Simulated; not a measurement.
# H$_{2}$O ··· C$_{2}$H$_{4}$O

The pair of H$_{2}$O (SMILES O, atoms 1–3) and C$_{2}$H$_{4}$O (SMILES CC=O, atoms 4–10), both closed shells, in one local arrangement (a lower one may exist), relaxed at PBE0-D4/def2-TZVP:

```csv
atom,x (Å),y (Å),z (Å)
O1,0.2446,-0.7155,-2.6939
H2,0.6894,-0.3420,-3.4564
H3,0.0247,0.0401,-2.1279
C4,-0.2009,0.2269,1.8198
C5,-0.0593,0.0630,0.3466
O6,-0.2652,0.9406,-0.4547
H7,-0.9314,-0.4976,2.1936
H8,-0.5084,1.2396,2.0753
H9,0.7504,-0.0158,2.3037
H10,0.2561,-0.9391,-0.0059
```

Program: an electronic-structure code. Basis: def2-TZVPPD, with def2-QZVPPD for the basis limit. Cores are frozen in the correlated methods. B3LYP uses VWN-RPA correlation. Extrapolation: Hartree–Fock as exp(−7.88 √X), correlation as X^−2.97. Interaction energies count from these two fragments, frozen as in the pair, with the counterpoise correction; negative means bound.

Q: What is the interaction energy by CCSD(T) at an estimated basis limit (MP2 extrapolated from triple and quadruple zeta, plus CCSD(T) − MP2 in triple zeta)? (An estimate is asked for; the value comes from the calculation.)

A: The calculation gives: -5.82 kcal/mol. Hartree–Fock alone gives -4.10 kcal/mol at the basis limit. It counts from the two fragments frozen as in the pair.

The same quantity by other methods in triple zeta, and each one's difference from that estimate:
```
   method  E_int (kcal/mol)  difference
   PBE-D4             -5.94       -0.12
revPBE-D4             -5.10        0.72
  BLYP-D4             -5.48        0.34
r2SCAN-D4             -6.16       -0.34
   B97M-V             -5.73        0.09
  PBE0-D4             -6.03       -0.21
 B3LYP-D4             -5.89       -0.07
 HSE06-D4             -6.00       -0.18
  wB97X-V             -5.91       -0.09
  wB97M-V             -5.87       -0.05
   B2PLYP             -5.20        0.62
       HF             -4.11        1.71
      MP2             -5.29        0.53
     CCSD             -5.07        0.75
  CCSD(T)             -5.33        0.49
```
Differences are method less estimate.

Q: Which atoms make the shortest contact between the fragments?

A: H3 and O6, 1.92 Å apart.

Basis-set superposition shift (counterpoise-corrected less uncorrected): CCSD(T) 0.55; MP2 0.55; HF 0.03; PBE0-D4 0.04; wB97M-V 0.04 kcal/mol.

T1 diagnostic: at most 0.015.

For scale, one of the runs: CCSD(T)/def2-TZVPPD, 256 basis functions, launched by `dft run in.yaml --threads 4 --pin off --events-out ev --progress --plain --max-ram 9574MiB`. Hardware: 4 CPU threads of an Arm Neoverse V1, shared host. Wall time 2.2 min; peak host memory 6.1 GiB.
